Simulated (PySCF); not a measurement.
# AlH3S (SMILES [AlH2][SH]) at 6 levels

We compute a comparison of 6 runs (M06-2X/STO-6G, SVWN5/STO-6G, MP2/STO-6G, CCSDTQ/STO-6G, NEVPT2(2,2)/STO-6G, UCCSD(T)/STO-6G) of AlH3S. The job is set up through a Python script.

The calculation is run with PySCF 2.14.0.

3 further runs of the same task are left out: 3 set aside as unsound or not needed.

### 1 The system as given

AlH3S: 5 atoms, total charge 0, spin state singlet. SMILES: `[AlH2][SH]`. The S2–H5 distance was set to 2.016 Å, away from the relaxed value. At this shape a bond of the SMILES string is far longer than usual.

Bond lengths: Al1–S2 2.181 Å, Al1–H3 1.579 Å, Al1–H4 1.581 Å. Angles: S2–Al1–H3 116.5°, S2–Al1–H4 118.9°, H3–Al1–H4 124.6°. A long bond or contact: S2–H5 2.016 Å.

### 2 A single-point energy at M06-2X/STO-6G (run 1)

File calc.py:

```python
from pyscf import gto, dft

mol = gto.M(
    atom=[
    ('Al', (-1.031393, -0.379645, 0.242093)),
    ('S', (0.713807, -0.658545, 1.520393)),
    ('H', (-2.396993, -0.965545, 0.774893)),
    ('H', (-0.856393, 0.380555, -1.132607)),
    ('H', (1.959700, 0.287800, 0.249000)),
],
    verbose=4,
    basis='sto-6g',
    spin=0,
    max_memory=1860,
)

calc0 = dft.RKS(mol, xc='m06-2x')
calc0.conv_tol = 1e-10
calc0.grids.level = 5
calc0.kernel()
if not calc0.converged:
    calc0 = calc0.newton().run(calc0.mo_coeff, calc0.mo_occ)

energy = calc0.e_tot
print('E = %.10f Eh' % energy)
```

The run is started by

```
$ OMP_NUM_THREADS=1 python calc.py
```

The program printed:

```text
PySCF version 2.14.0

[... 72 lines left out ...]
converged SCF energy = -639.898735681267
E = -639.8987356813 Eh
```

Wall time 2.4 s (1 thread of AMD EPYC 9R45 (Zen 5), shared host); peak memory 0.21 GiB.

### 3 A single-point energy at SVWN5/STO-6G (run 2)

File start.xyz:

```xyz
5

Al    -1.031393    -0.379645     0.242093
S      0.713807    -0.658545     1.520393
H     -2.396993    -0.965545     0.774893
H     -0.856393     0.380555    -1.132607
H      1.959700     0.287800     0.249000
```

File calc.py:

```python
from pyscf import gto, dft

mol = gto.Mole()
mol.atom = 'start.xyz'
mol.verbose = 4
mol.charge = 0
mol.max_memory = 1860
mol.basis = 'sto-6g'
mol.build()

mf = dft.RKS(mol)
mf.xc = 'svwn'
mf.grids.level = 5
mf.conv_tol = 1e-10
mf.kernel()
if not mf.converged:
    mf = mf.newton().run(mf.mo_coeff, mf.mo_occ)

etot = mf.e_tot
print(f'total energy: {etot:.8f} hartree')
```

The run is started by

```
$ OMP_NUM_THREADS=1 python calc.py
```

The program printed:

```text
PySCF version 2.14.0

[... 79 lines left out ...]
converged SCF energy = -637.439672267149
total energy: -637.43967227 hartree
```

Wall time 1.7 s (1 thread of AMD EPYC 9R45 (Zen 5), shared host); peak memory 0.14 GiB.

Runs 3 to 5 aren't shown in full; the table further down has their settings and results.

### 4 The energy at UCCSD(T)/STO-6G (run 6)

File input.py:

```python
from pyscf import gto, cc

mol = gto.M(
    atom='''
Al      -1.031393      -0.379645       0.242093
S        0.713807      -0.658545       1.520393
H       -2.396993      -0.965545       0.774893
H       -0.856393       0.380555      -1.132607
H        1.959700       0.287800       0.249000
''',
    max_memory=1860,
    verbose=3,
    charge=0,
    spin=0,
    basis='sto-6g',
)

calc0 = mol.UHF()
calc0.conv_tol = 1e-10
calc0.kernel()
if not calc0.converged:
    calc0 = calc0.newton().run(calc0.mo_coeff, calc0.mo_occ)
for _ in range(3):
    mo, _, stable, _ = calc0.stability(return_status=True)
    if stable:
        break
    calc0.kernel(calc0.make_rdm1(mo, calc0.mo_occ))

mycc = cc.CCSD(calc0, frozen=10)
mycc.kernel()
e_t = mycc.ccsd_t()
e_final = mycc.e_tot + e_t
print('Final energy', e_final)
```

The run is started by

```
$ OMP_NUM_THREADS=1 python input.py
```

The program printed:

```text
converged SCF energy = -638.769144515432  <S^2> = 2.2236435e-11  2S+1 = 1
<class 'pyscf.scf.uhf.UHF'> wavefunction has an internal instability
converged SCF energy = -638.801245707725  <S^2> = 0.65380422  2S+1 = 1.9013724
<class 'pyscf.scf.uhf.UHF'> wavefunction is stable in the internal stability analysis
E(UCCSD) = -638.8972311170527  E_corr = -0.09598540932772294
UCCSD(T) correction = -0.00159896559076544
Final energy -638.8988300826435
```

Run time: 0.68 s. Hardware: 1 thread of AMD EPYC 9R45 (Zen 5), shared host; peak memory 0.12 GiB.

### 5 All runs side by side

| run | level | integration grid | frozen core orbitals | energy (Eh) | dipole moment (D) of the reference | HOMO energy (eV) | LUMO energy (eV) | wall time |
| --- | --- | --- | --- | --- | --- | --- | --- | --- |
| 1 | M06-2X/STO-6G | 5 | – | -639.898736 | 1.09 | -4.83 | 2.61 | 2.4 s |
| 2 | SVWN5/STO-6G | 5 | – | -637.439672 | 0.68 | -2.19 | 0.39 | 1.7 s |
| 3 | MP2/STO-6G | – | 10 | -638.852388 | 1.58 | -6.87 | 5.95 | 0.54 s |
| 4 | CCSDTQ/STO-6G | – | 10 | -638.899627 | 1.58 | -6.87 | 5.95 | 6.6 s |
| 5 | NEVPT2(2,2)/STO-6G | – | – | -638.889083 | 1.58 | -6.87 | 5.95 | 0.62 s |
| 6 | UCCSD(T)/STO-6G | – | 10 | -638.898830 | 1.38 | -6.18 | 7.15 | 0.68 s |

### 6 What came out

```
                                           quantity          value
                                run 6: total energy  -638.89883 Eh
        run 6: dipole moment (Hartree–Fock density)         1.38 D
         run 6: HOMO energy (Hartree–Fock orbitals)       -6.18 eV
         run 6: LUMO energy (Hartree–Fock orbitals)        7.15 eV
       run 6: HOMO–LUMO gap (Hartree–Fock orbitals)       13.33 eV
run 6: correlation energy (10 core orbitals frozen)      -97.6 mEh
                              run 6: (T) correction      -1.60 mEh
           run 6: ⟨S²⟩ of the reference determinant          0.654
                               run 6: T1 diagnostic          0.087
```

In words: Totals of different functionals can't be ranked against each other. In runs 1, 2, 3, 4, 5, 6 the basis is minimal, so the values are rough. Spin contamination of the reference: run 6 ⟨S²⟩ = 0.65. Where it is this large, the reference is a mixture of spin states, and values that rest on it are in doubt. All runs together took 13 s, the longest 6.6 s.
